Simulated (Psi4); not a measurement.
# C2H6Si (SMILES CC[SiH]) at M06-L/cc-pVDZ, part 2 of 2

Psi4 1.11.

## (3) The triplet: energy and gradient at UM06-L/cc-pVDZ

Contents of calc.py:

```python
import psi4

psi4.set_memory(2200000000)
psi4.set_num_threads(1)
psi4.core.set_output_file('c2h6si.out', False)

geom = psi4.geometry("""
0 3
C     -1.12174143     0.93654827    -1.06334889
C      0.80011004    -1.06542759    -0.30027748
Si     2.78753501    -0.67784476     2.64315993
H     -2.28448991     0.32711159    -2.66016747
H     -0.18519316     2.68908028    -1.62610933
H     -2.37803136     1.39140535     0.50928119
H      1.98610216    -1.63423515    -1.89785195
H     -0.19464179    -2.83024282     0.25208947
H      0.75796915     0.77592155     4.11072124
units bohr
symmetry c1
""")

options = {'basis': 'cc-pVDZ', 'reference': 'uks', 'puream': True, 'e_convergence': 1e-09, 'd_convergence': 1e-08, 'scf_type': 'pk', 'dft_radial_points': 99, 'dft_spherical_points': 590, 'maxiter': 100}
psi4.set_options(options)

result, w = psi4.gradient("m06-l", molecule=geom, return_wfn=True)
psi4.oeprop(w, "DIPOLE", "LOWDIN_CHARGES", "MULLIKEN_CHARGES", title="M06-L")
print('gradient / Eh bohr^-1')
print(result.np.round(6))
print(f'energy = {w.energy():.10f} Eh')
```

Command:

```console
$ python calc.py
```

c2h6si.out:

```text
gradient() will perform analytic gradient computation.

   => Loading Basis Set <=

    Name: CC-PVDZ
    Role: ORBITAL
    Keyword: BASIS

         ---------------------------------------------------------
                                   SCF
                              UKS Reference
                        1 Threads,   2098 MiB Core
         ---------------------------------------------------------

  ==> Geometry <==

    Molecular point group: c1
    Full point group: C1

    Geometry (in Bohr), charge = 0, multiplicity = 3:

       Center              X                  Y                   Z               Mass
    ------------   -----------------  -----------------  -----------------  -----------------
         C           -2.359349471611     1.277544058126    -2.032978537878    12.000000000000
         C           -0.437498001611    -0.724431801874    -1.269907127878    12.000000000000
         SI           1.549926968389    -0.336848971874     1.673530282122    27.976926534650
         H           -3.522097951611     0.668107378126    -3.629797117878     1.007825032230
         H           -1.422801201611     3.030076068126    -2.595738977878     1.007825032230
         H           -3.615639401611     1.732401138126    -0.460348457878     1.007825032230
         H            0.748494118389    -1.293239361874    -2.867481597878     1.007825032230
         H           -1.432249831611    -2.489247031874    -0.717540177878     1.007825032230
         H           -0.479638891611     1.116917338126     3.141091592122     1.007825032230

  Running in c1 symmetry.

  Rotational constants: A =      1.01408  B =      0.16833  C =      0.15381 [cm^-1]
  Rotational constants: A =  30401.27515  B =   5046.36018  C =   4611.11143 [MHz]
  Nuclear repulsion =   95.800476543848518

  Charge       = 0
  Multiplicity = 3
  Electrons    = 32
  Nalpha       = 17
  Nbeta        = 15

  ==> Algorithm <==

  SCF Algorithm Type is PK.
  DIIS enabled.
  MOM disabled.
  Fractional occupation disabled.
  Guess Type is SAD.
  Energy threshold   = 1.00e-09
  Density threshold  = 1.00e-08
  Integral threshold = 1.00e-12

  ==> Primary Basis <==

  Basis Set: CC-PVDZ
    Blend: CC-PVDZ
    Number of shells: 38
    Number of basis functions: 76
    Number of Cartesian functions: 79
    Spherical Harmonics?: true
    Max angular momentum: 2

  ==> DFT Potential <==

   => LibXC <=

    Version 7.1.2

   => Composite Functional: M06-L <=

    M06-L Meta-GGA XC Functional

    Deriv               =              1
    GGA                 =           TRUE
    Meta                =           TRUE

    Exchange Hybrid     =          FALSE
    MP2 Hybrid          =          FALSE

   => Exchange Functionals <=

    1.0000   XC_MGGA_X_M06_L

   => Correlation Functionals <=

    1.0000   XC_MGGA_C_M06_L

   => LibXC Density Thresholds  <==

    XC_MGGA_C_M06_L:  1.00E-12
    XC_MGGA_X_M06_L:  1.00E-15

   => Molecular Quadrature <=

    Radial Scheme          =       TREUTLER
    Pruning Scheme         =           NONE
    Nuclear Scheme         =       TREUTLER

    Blocking Scheme        =         OCTREE
    BS radius alpha        =              1
    Pruning alpha          =              1
    Radial Points          =             99
    Spherical Points       =            590
    Total Points           =         496572
    Total Blocks           =           3538
    Max Points             =            256
    Max Functions          =             76
    Weights Tolerance      =       1.00E-15

  ==> Integral Setup <==

  Using in-core PK algorithm.
   Calculation information:
      Number of atoms:                   9
      Number of AO shells:              38
      Number of primitives:            124
      Number of atomic orbitals:        79
      Number of basis functions:        76

      Integral cutoff                 1.00e-12
      Number of threads:                 1

  Performing in-core PK
  Using 8564402 doubles for integral storage.
  We computed 274726 shell quartets total.
  Whereas there are 274911 unique shell quartets.

  ==> DiskJK: Disk-Based J/K Matrices <==

    J tasked:                  Yes
    K tasked:                   No
    wK tasked:                  No
    Memory [MiB]:              254
    Schwarz Cutoff:          1E-12

  Cached 33.4% of DFT collocation blocks in 0.866 [GiB].

  Minimum eigenvalue in the overlap matrix is 6.6328202788E-03.
  Reciprocal condition number of the overlap matrix is 1.1662899309E-03.
    Using symmetric orthogonalization.

  ==> Pre-Iterations <==

  SCF Guess: Superposition of Atomic Densities via on-the-fly atomic UHF (no occupation information).

   -------------------------
    Irrep   Nso     Nmo
   -------------------------
     A         76      76
   -------------------------
    Total      76      76
   -------------------------

  ==> Iterations <==

                        Total Energy        Delta E     RMS |[F,P]|

   @UKS iter SAD:  -368.64472952811826   -3.68645e+02   0.00000e+00
   @UKS iter   1:  -368.81808625326141   -1.73357e-01   1.02651e-02 DIIS/ADIIS
   @UKS iter   2:  -367.62751561190271    1.19057e+00   1.91332e-02 DIIS/ADIIS
   @UKS iter   3:  -369.16483405945445   -1.53732e+00   1.70014e-03 DIIS/ADIIS
   @UKS iter   4:  -369.17687342102698   -1.20394e-02   8.69353e-04 DIIS/ADIIS
   @UKS iter   5:  -369.18034004810750   -3.46663e-03   2.23172e-04 DIIS/ADIIS
   @UKS iter   6:  -369.18049366491556   -1.53617e-04   8.80283e-05 DIIS
   @UKS iter   7:  -369.18051778213504   -2.41172e-05   2.52760e-05 DIIS
   @UKS iter   8:  -369.18052066366511   -2.88153e-06   1.01125e-05 DIIS
   @UKS iter   9:  -369.18052114454139   -4.80876e-07   3.84341e-06 DIIS
   @UKS iter  10:  -369.18052122118951   -7.66481e-08   7.04971e-07 DIIS
   @UKS iter  11:  -369.18052122423347   -3.04397e-09   1.80605e-07 DIIS
   @UKS iter  12:  -369.18052122443157   -1.98099e-10   6.50762e-08 DIIS
   @UKS iter  13:  -369.18052122445300   -2.14300e-11   3.21643e-08 DIIS
   @UKS iter  14:  -369.18052122445715   -4.14957e-12   1.32460e-08 DIIS
   @UKS iter  15:  -369.18052122445800   -8.52651e-13   4.08012e-09 DIIS
  Energy and wave function converged.

  ==> Post-Iterations <==

   Electrons on quadrature grid:
      Nalpha   =   16.9999976575 ; deviation = -2.343e-06
      Nbeta    =   14.9999984509 ; deviation = -1.549e-06
      Ntotal   =   31.9999961083 ; deviation = -3.892e-06

   @Spin Contamination Metric:   5.395580107E-03
   @S^2 Expected:                2.000000000E+00
   @S^2 Observed:                2.005395580E+00
   @S   Expected:                1.000000000E+00
   @S   Observed:                1.000000000E+00

    Orbital Energies [Eh]
    ---------------------

    Alpha Occupied:

       1A    -65.841921     2A    -10.063732     3A    -10.062396
       4A     -5.248888     5A     -3.560569     6A     -3.560047
       7A     -3.557194     8A     -0.731697     9A     -0.597182
      10A     -0.464730    11A     -0.410625    12A     -0.382967
      13A     -0.352807    14A     -0.322027    15A     -0.279099
      16A     -0.240048    17A     -0.148998

    Alpha Virtual:

      18A      0.006745    19A      0.067969    20A      0.089012
      21A      0.112990    22A      0.122876    23A      0.147514
      24A      0.150232    25A      0.189189    26A      0.268830
      27A      0.294826    28A      0.303960    29A      0.315041
      30A      0.331362    31A      0.337041    32A      0.357187
      33A      0.431362    34A      0.455334    35A      0.484660
      36A      0.510660    37A      0.570142    38A      0.613895
      39A      0.624652    40A      0.631090    41A      0.648329
      42A      0.664694    43A      0.671702    44A      0.678982
      45A      0.737588    46A      0.837683    47A      0.950697
      48A      1.016355    49A      1.094975    50A      1.185431
      51A      1.286844    52A      1.398981    53A      1.413641
      54A      1.475102    55A      1.486764    56A      1.567734
      57A      1.582728    58A      1.601809    59A      1.625089
      60A      1.665972    61A      1.685588    62A      1.707930
      63A      1.728149    64A      1.826244    65A      1.936188
      66A      1.981266    67A      2.035394    68A      2.072900
      69A      2.173882    70A      2.253137    71A      2.281714
      72A      2.464871    73A      2.504466    74A      2.534991
      75A      2.546700    76A      2.623251

    Beta Occupied:

       1A    -65.835473     2A    -10.061963     3A    -10.061753
       4A     -5.243378     5A     -3.552414     6A     -3.551230
       7A     -3.548932     8A     -0.725878     9A     -0.589763
      10A     -0.431702    11A     -0.404080    12A     -0.370345
      13A     -0.346120    14A     -0.317659    15A     -0.262558

    Beta Virtual:

      16A     -0.170813    17A     -0.080362    18A      0.033927
      19A      0.077267    20A      0.100563    21A      0.110351
      22A      0.118481    23A      0.149350    24A      0.151263
      25A      0.195228    26A      0.291385    27A      0.320770
      28A      0.333971    29A      0.353754    30A      0.373608
      31A      0.384023    32A      0.402832    33A      0.445038
      34A      0.480744    35A      0.493956    36A      0.532481
      37A      0.582032    38A      0.614280    39A      0.628026
      40A      0.636890    41A      0.647300    42A      0.666413
      43A      0.675307    44A      0.680870    45A      0.764761
      46A      0.854230    47A      0.955639    48A      1.026781
      49A      1.093145    50A      1.186658    51A      1.290308
      52A      1.396622    53A      1.414169    54A      1.476832
      55A      1.489087    56A      1.570400    57A      1.585333
      58A      1.603700    59A      1.626467    60A      1.665839
      61A      1.685085    62A      1.710744    63A      1.727215
      64A      1.830457    65A      1.962219    66A      1.986895
      67A      2.048952    68A      2.074587    69A      2.177313
      70A      2.256688    71A      2.284745    72A      2.465299
      73A      2.507856    74A      2.535519    75A      2.548110
      76A      2.623862

    Final Occupation by Irrep:
              A
    DOCC [    15 ]
    SOCC [     2 ]
    NA   [    17 ]
    NB   [    15 ]

  @UKS Final Energy:  -369.18052122445800

   => Energetics <=

    Nuclear Repulsion Energy =             95.8004765438485180
    One-Electron Energy =                -697.0754039652952088
    Two-Electron Energy =                 266.0626222338055413
    DFT Exchange-Correlation Energy =     -33.9682160368168482
    Empirical Dispersion Energy =           0.0000000000000000
    VV10 Nonlocal Energy =                  0.0000000000000000
    Total Energy =                       -369.1805212244580048

  UHF NO Occupations:
  HONO-2 :   15  A 1.9984581
  HONO-1 :   16  A 1.0000000
  HONO-0 :   17  A 1.0000000
  LUNO+0 :   18  A 0.0015419
  LUNO+1 :   19  A 0.0009150
  LUNO+2 :   20  A 0.0001384
  LUNO+3 :   21  A 0.0000619

Computation Completed

Properties will be evaluated at   0.000000,   0.000000,   0.000000 [a0]

Properties computed using the SCF density matrix

 Multipole Moments:

 ------------------------------------------------------------------------------------
     Multipole            Electronic (a.u.)      Nuclear  (a.u.)        Total (a.u.)
 ------------------------------------------------------------------------------------

 L = 1.  Multiply by 2.5417464519 to convert [e a0] to [Debye]
 Dipole X            :          4.6666734           -4.8060404           -0.1393671
 Dipole Y            :         -1.5298068            1.3678035           -0.1620033
 Dipole Z            :          3.1328518           -3.5177048           -0.3848530
 Magnitude           :                                                    0.4402046

 ------------------------------------------------------------------------------------

	total time  =         68 seconds =       1.13 minutes

         ------------------------------------------------------------
                                   SCF GRAD
         ------------------------------------------------------------

  ==> Geometry <==

    Molecular point group: c1
    Full point group: C1

    Geometry (in Bohr), charge = 0, multiplicity = 3:

       Center              X                  Y                   Z               Mass
    ------------   -----------------  -----------------  -----------------  -----------------
         C           -2.359349471611     1.277544058126    -2.032978537878    12.000000000000
         C           -0.437498001611    -0.724431801874    -1.269907127878    12.000000000000
         SI           1.549926968389    -0.336848971874     1.673530282122    27.976926534650
         H           -3.522097951611     0.668107378126    -3.629797117878     1.007825032230
         H           -1.422801201611     3.030076068126    -2.595738977878     1.007825032230
         H           -3.615639401611     1.732401138126    -0.460348457878     1.007825032230
         H            0.748494118389    -1.293239361874    -2.867481597878     1.007825032230
         H           -1.432249831611    -2.489247031874    -0.717540177878     1.007825032230
         H           -0.479638891611     1.116917338126     3.141091592122     1.007825032230

  Nuclear repulsion =   95.800476543848518

  ==> Basis Set <==

  Basis Set: CC-PVDZ
    Blend: CC-PVDZ
    Number of shells: 38
    Number of basis functions: 76
    Number of Cartesian functions: 79
    Spherical Harmonics?: true
    Max angular momentum: 2

  ==> DirectJKGrad: Integral-Direct SCF Gradients <==

    Gradient:                    1
    J tasked:                  Yes
    K tasked:                   No
    wK tasked:                  No
    Integrals threads:           1
    Schwarz Cutoff:          1E-12

  ==> DFT Potential <==

   => LibXC <=

    Version 7.1.2

   => Composite Functional: M06-L <=

    M06-L Meta-GGA XC Functional

    Deriv               =              1
    GGA                 =           TRUE
    Meta                =           TRUE

    Exchange Hybrid     =          FALSE
    MP2 Hybrid          =          FALSE

   => Exchange Functionals <=

    1.0000   XC_MGGA_X_M06_L

   => Correlation Functionals <=

    1.0000   XC_MGGA_C_M06_L

   => LibXC Density Thresholds  <==

    XC_MGGA_C_M06_L:  1.00E-12
    XC_MGGA_X_M06_L:  1.00E-15

   => Molecular Quadrature <=

    Radial Scheme          =       TREUTLER
    Pruning Scheme         =           NONE
    Nuclear Scheme         =       TREUTLER

    Blocking Scheme        =         OCTREE
    BS radius alpha        =              1
    Pruning alpha          =              1
    Radial Points          =             99
    Spherical Points       =            590
    Total Points           =         496572
    Total Blocks           =           3538
    Max Points             =            256
    Max Functions          =             76
    Weights Tolerance      =       1.00E-15

  -Total Gradient:
     Atom            X                  Y                   Z
    ------   -----------------  -----------------  -----------------
       1       -0.014132120273    -0.002929169410    -0.010695208439
       2        0.001541570835     0.027024901612     0.017327206997
       3        0.021542787305    -0.023932825040    -0.005434223374
       4        0.001240162915     0.004493425473     0.002070473206
       5       -0.001234948881    -0.004642406017     0.001223927031
       6        0.004043428868    -0.001689201996    -0.003113030891
       7       -0.000355668443     0.000556309946     0.005500390225
       8        0.001926733961    -0.002252427228     0.006038299288
       9       -0.014740932644     0.003389280697    -0.012983601385

	total time  =         12 seconds =       0.20 minutes

Properties will be evaluated at   0.000000,   0.000000,   0.000000 [a0]

Properties computed using the M06-L density matrix

 Multipole Moments:

 ------------------------------------------------------------------------------------
     Multipole            Electronic (a.u.)      Nuclear  (a.u.)        Total (a.u.)
 ------------------------------------------------------------------------------------

 L = 1.  Multiply by 2.5417464519 to convert [e a0] to [Debye]
 Dipole X            :          4.6666734           -4.8060404           -0.1393671
 Dipole Y            :         -1.5298068            1.3678035           -0.1620033
 Dipole Z            :          3.1328518           -3.5177048           -0.3848530
 Magnitude           :                                                    0.4402046

 ------------------------------------------------------------------------------------
  Mulliken Charges: (a.u.)
   Center  Symbol    Alpha    Beta     Spin     Total
       1     C     3.05641  3.02951  0.02690 -0.08592
       2     C     3.15555  3.06008  0.09548 -0.21563
       3    SI     7.90713  6.08929  1.81784  0.00358
       4     H     0.47803  0.46055  0.01748  0.06142
       5     H     0.46840  0.47197 -0.00358  0.05963
       6     H     0.47038  0.47320 -0.00282  0.05643
       7     H     0.46612  0.47071 -0.00458  0.06317
       8     H     0.46344  0.45142  0.01202  0.08515
       9     H     0.53454  0.49328  0.04126 -0.02783

   Total alpha = 17.00000, Total beta = 15.00000, Total charge = -0.00000

  Lowdin Charges: (a.u.)
   Center  Symbol    Alpha    Beta     Spin     Total
       1     C     3.04649  3.01617  0.03033 -0.06266
       2     C     3.13952  3.04384  0.09568 -0.18335
       3    SI     7.82877  6.04026  1.78851  0.13097
       4     H     0.48861  0.47520  0.01341  0.03619
       5     H     0.48450  0.48339  0.00111  0.03211
       6     H     0.48490  0.48448  0.00042  0.03062
       7     H     0.48546  0.48451  0.00095  0.03004
       8     H     0.49060  0.46277  0.02783  0.04663
       9     H     0.55115  0.50939  0.04176 -0.06054

  Total alpha = 17.00000, Total beta = 15.00000, Total charge = -0.00000
```

The script printed:

```text
gradient / Eh bohr^-1
[[-0.014132 -0.002929 -0.010695]
 [ 0.001542  0.027025  0.017327]
 [ 0.021543 -0.023933 -0.005434]
 [ 0.00124   0.004493  0.00207 ]
 [-0.001235 -0.004642  0.001224]
 [ 0.004043 -0.001689 -0.003113]
 [-0.000356  0.000556  0.0055  ]
 [ 0.001927 -0.002252  0.006038]
 [-0.014741  0.003389 -0.012984]]
energy = -369.1805212245 Eh
```

Wall time 81 s (1 thread of Intel Xeon Platinum 8488C (Sapphire Rapids), shared host); peak memory 1.3 GiB.

## (4) Summary of results

This closing draws on all 2 parts.

Level: M06-L/cc-pVDZ.

| quantity | value |
| --- | --- |
| singlet: total energy | -369.22845 Eh |
| singlet: dipole moment | 1.34 D |
| singlet: HOMO energy | -5.30 eV |
| singlet: LUMO energy | -2.98 eV |
| singlet: HOMO–LUMO gap | 2.32 eV |
| triplet: total energy | -369.18052 Eh |
| triplet: dipole moment | 1.12 D |
| triplet: HOMO energy (highest over α and β) | -4.05 eV |
| triplet: ⟨S²⟩ | 2.005 |
| triplet: largest force on an atom | 1.679 eV/Å |
| vertical energy of the triplet above the singlet | 1.304 eV |

In words: At this shape the triplet lies 1.30 eV (30 kcal/mol) above the singlet. Mulliken charges (triplet) run from -0.22 on C2 to +0.09 on H8; they depend strongly on the basis.
